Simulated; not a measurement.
# What a trial cell of PbAu relaxes into

The calculation used DFT PBE, scalar-relativistic, plane waves, PAW. Cutoff 420 eV, Γ-centred k mesh, Gaussian smearing, no spin polarisation in the final step.

A relaxed cell is given with its space group left out.

```xyz
2
Lattice="0.0000 3.2584 3.2584 3.2584 0.0000 3.2584 3.2584 3.2584 0.0000" Properties=species:S:1:pos:R:3 pbc="T T T"
Pb    0.0000    0.0000    0.0000
Au    4.8875    4.8875    4.8875
```

The zero of energy is the elements' standard structures at the same level; no fitted shifts are applied.

What space group does it have?

F-43m (No. 216). Conventional cell: a = 6.517 Å. Pb is coordinated by 4 Au at 2.82 Å; around Au lie 4 Pb at 2.82 Å.

How far does it lie from the elements in energy?

0.24 eV/atom.

Is it a metal?

Yes, bands cross the Fermi level on the 14×14×14 mesh.

The final run used a 14×14×14 mesh on its 2-atom cell and 0.10 eV smearing. The k mesh leaves about 4 meV/atom of noise in metals. Spin–orbit coupling is left out. The cell came from a trial start, so PbAu may not exist in this structure.

Cost: 3 runs of about 1.5 core-minutes in all, on Arm Neoverse V1 (shared hosts).